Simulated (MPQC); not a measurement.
# Na2H2 ((NaH)2 ring) at 6 levels

Aim: a comparison of 6 runs (HF/STO-3G, HF/3-21G, HF/def2-SVP, PBE/6-31G, PBE0/6-31G, PBE0/def2-SVP) of Na2H2 ((NaH)2 ring). 

The results are computed with MPQC 2.3.1.

5 further runs of the same task are left out: 2 that didn't finish, 3 set aside as unsound or not needed.

## 1. Starting point

Na2H2: 4 atoms, total charge 0, spin state singlet. The shape comes from GFN2-xTB, which is rough for such elements, and wasn't checked as a minimum.

Bond lengths: Na1–H2 1.904 Å, H2–Na3 1.920 Å, Na1–H4 1.908 Å, Na3–H4 1.900 Å. Angles: Na1–H2–Na3 88.8°, Na1–H4–Na3 89.3°, H2–Na1–H4 91.1°, H2–Na3–H4 90.8°.

## 2. Energy and gradient at HF/STO-3G (run 1)

job.in reads:

```
% H2Na2
molecule<Molecule>: (
  symmetry = c1
  unit = angstrom
  { atoms geometry } = {
    Na [ 1.038550     0.596610    -0.593610 ]
    H  [ -0.598950     1.214560     0.157280 ]
    Na [ -1.036820    -0.602620     0.597030 ]
    H  [ 0.597210    -1.208550    -0.160710 ]
  }
)
basis<GaussianBasisSet>: (
  name = "STO-3G"
  molecule = $:molecule
  basisdir = "."
  puream = yes
)
mpqc: (
  checkpoint = no
  savestate = no
  restart = no
  do_energy = yes
  do_gradient = yes
  optimize = no
  mole<CLHF>: (
    molecule = $:molecule
    basis = $:basis
    total_charge = 0
    memory = 1000000000
    print_evals = yes
    print_npa = yes
    maxiter = 120
    value_accuracy = 1e-08
    guess_wavefunction<CLHF>: (
      molecule = $:molecule
      total_charge = 0
      memory = 1000000000
      value_accuracy = 1e-3
      basis<GaussianBasisSet>: (
        name = "STO-2G"
        molecule = $:molecule
      )
    )
  )
)
```

The basis set STO-3G is read from a file made from the Basis Set Exchange's data (not shown).

Command:

```console
$ mpqc job.in > job.out
```

The program printed:

```text
MPQC: Massively Parallel Quantum Chemistry
[...]
      CLSCF::init: total charge = 0
[...]
      nbasis = 20
[...]
      iter     1 energy = -310.9430616652 delta = 4.40664e-01
[...]
  LUMO is    13   A =   0.492991
  total scf energy = -320.7312655177
[...]
Value of the MolecularEnergy: -320.7312655177
  Gradient of the MolecularEnergy:
      1    0.0259085746
      2    0.0145914368
      3   -0.0146804830
      4   -0.0032796888
      5    0.0081073556
      6    0.0005583662
      7   -0.0255849858
      8   -0.0162648642
      9    0.0149926977
     10    0.0029561000
     11   -0.0064339282
     12   -0.0008705809
[...]
      symmetry = c1
[...]
```

It took 0.16 s on 1 thread of Arm Neoverse V2, shared host.

## 3. Energy and gradient at HF/3-21G (run 2)

job.in reads:

```
molecule<Molecule>: (
   symmetry = c1
   unit = angstrom
   { atoms geometry } = {
      Na [ 1.038550       0.596610      -0.593610 ]
      H  [ -0.598950       1.214560       0.157280 ]
      Na [ -1.036820      -0.602620       0.597030 ]
      H  [ 0.597210      -1.208550      -0.160710 ]
   }
)
basis<GaussianBasisSet>: (
   name = "3-21G"
   molecule = $:molecule
   basisdir = "."
   puream = yes
)
mpqc: (
   checkpoint = no
   savestate = no
   restart = no
   do_energy = yes
   do_gradient = yes
   optimize = no
   mole<CLHF>: (
      molecule = $:molecule
      basis = $:basis
      total_charge = 0
      memory = 1000000000
      print_evals = yes
      print_npa = yes
      maxiter = 120
      value_accuracy = 1e-08
      guess_wavefunction<CLHF>: (
         molecule = $:molecule
         total_charge = 0
         memory = 1000000000
         value_accuracy = 1e-3
         basis<GaussianBasisSet>: (
            name = "STO-2G"
            molecule = $:molecule
         )
      )
   )
)
```

The basis set 3-21G is read from a file made from the Basis Set Exchange's data (not shown).

Command:

```console
$ mpqc -o job.out job.in
```

The program printed:

```text
MPQC: Massively Parallel Quantum Chemistry
[...]
      CLSCF::init: total charge = 0
[...]
      nbasis = 20
[...]
      iter     1 energy = -310.9430616652 delta = 4.40664e-01
[...]
  LUMO is    13   A =   0.020267
  total scf energy = -322.8113388965
[...]
Value of the MolecularEnergy: -322.8113388965
  Gradient of the MolecularEnergy:
      1   -0.0182865834
      2   -0.0102082571
      3    0.0104645323
      4    0.0120498372
      5   -0.0223330067
      6   -0.0034666784
      7    0.0183328486
      8    0.0091260515
      9   -0.0103268628
     10   -0.0120961024
     11    0.0234152122
     12    0.0033290090
[...]
      symmetry = c1
[...]
```

It took 0.32 s on 1 thread of Arm Neoverse V2, shared host.

Runs 3 to 5 aren't shown in full; the table further down has their settings and results.

## 4. Energy and gradient at PBE0/def2-SVP (run 6)

mol.in reads:

```
% H2Na2
molecule<Molecule>: (
  symmetry = c1
  unit = angstrom
  { atoms geometry } = {
    Na [ 1.038550     0.596610    -0.593610 ]
    H  [ -0.598950     1.214560     0.157280 ]
    Na [ -1.036820    -0.602620     0.597030 ]
    H  [ 0.597210    -1.208550    -0.160710 ]
  }
)
basis<GaussianBasisSet>: (
  name = "def2-SVP"
  molecule = $:molecule
  basisdir = "."
  puream = yes
)
mpqc: (
  checkpoint = no
  savestate = no
  restart = no
  do_energy = yes
  do_gradient = yes
  optimize = no
  mole<CLKS>: (
    molecule = $:molecule
    basis = $:basis
    total_charge = 0
    memory = 1000000000
    print_evals = yes
    print_npa = yes
    maxiter = 120
    value_accuracy = 1e-08
    functional<SumDenFunctional>: (
      a0 = 0.25
      coefs = [ 0.75 1 ]
      funcs: [ <PBEXFunctional>: () <PBECFunctional>: () ]
    )
    integrator<RadialAngularIntegrator>: ( grid = xfine )
    guess_wavefunction<CLHF>: (
      molecule = $:molecule
      total_charge = 0
      memory = 1000000000
      value_accuracy = 1e-3
      basis<GaussianBasisSet>: (
        name = "STO-2G"
        molecule = $:molecule
      )
    )
  )
)
```

The basis set def2-SVP is read from a file made from the Basis Set Exchange's data (not shown).

Command:

```console
$ mpqc mol.in > mol.out
```

The program printed:

```text
MPQC: Massively Parallel Quantum Chemistry
[...]
      CLSCF::init: total charge = 0
[...]
      nbasis = 20
[...]
      iter     1 energy = -310.9430616652 delta = 4.40664e-01
[...]
  Integrated electron density error = -0.010662397294
  iter     1 energy = -325.1934077376 delta = 2.36417e-01
  Integrated electron density error = -0.005180440603
  iter     2 energy = -325.4019133929 delta = 4.86770e-02
[...]
  Integrated electron density error = 0.000004154535
  iter    12 energy = -325.4083375322 delta = 1.94287e-07
  Integrated electron density error = 0.000004154535
  iter    13 energy = -325.4083375322 delta = 1.77324e-07
  Integrated electron density error = 0.000004154535
  iter    14 energy = -325.4083375322 delta = 1.11779e-06
[...]
  LUMO is    13   A =  -0.020615
  total scf energy = -325.4083375322
[...]
  Integrated electron density error = 0.000004079245
  Total Gradient:
[...]
Value of the MolecularEnergy: -325.4083375322
  Gradient of the MolecularEnergy:
      1   -0.0143798967
      2   -0.0080202734
      3    0.0082367931
      4    0.0096855519
      5   -0.0178317799
      6   -0.0028177510
      7    0.0144252502
      8    0.0070547344
      9   -0.0081072147
     10   -0.0097309054
     11    0.0187973189
     12    0.0026881726
[...]
        symmetry = c1
[...]
```

Wall time 11 s (1 thread of Arm Neoverse V2, shared host).

## 5. The series

| run | level | starting guess | integration grid | energy (Eh) | HOMO energy (eV) | LUMO energy (eV) | HOMO–LUMO gap (eV) | wall time |
| --- | --- | --- | --- | --- | --- | --- | --- | --- |
| 1 | HF/STO-3G | STO-2G | – | -320.731266 | -2.49 | 13.41 | 15.90 | 0.16 s |
| 2 | HF/3-21G | STO-2G | – | -322.811339 | -7.44 | 0.55 | 7.99 | 0.32 s |
| 3 | HF/def2-SVP | huckel STO-3G | – | -324.697485 | -7.51 | 0.76 | 8.27 | 0.74 s |
| 4 | PBE/6-31G | STO-3G | xfine | -325.469344 | -3.83 | -1.19 | 2.64 | 8.7 s |
| 5 | PBE0/6-31G | STO-3G | xfine | -325.502158 | -4.86 | -0.66 | 4.20 | 8.4 s |
| 6 | PBE0/def2-SVP | STO-2G | xfine | -325.408338 | -4.83 | -0.56 | 4.27 | 11 s |

## 6. Results

| quantity | value |
| --- | --- |
| run 6: total energy | -325.40834 Eh |
| run 6: HOMO energy | -4.83 eV |
| run 6: LUMO energy | -0.56 eV |
| run 6: HOMO–LUMO gap | 4.27 eV |
| run 6: largest force on an atom | 1.097 eV/Å |

**Reading.** The HOMO–LUMO gap runs from 2.64 eV (PBE/6-31G) to 15.90 eV (HF/STO-3G). The two ends differ in method and basis. Totals of different functionals can't be ranked against each other. In run 1 the basis is minimal, so the values are rough. All runs together took 29 s, the longest 11 s.
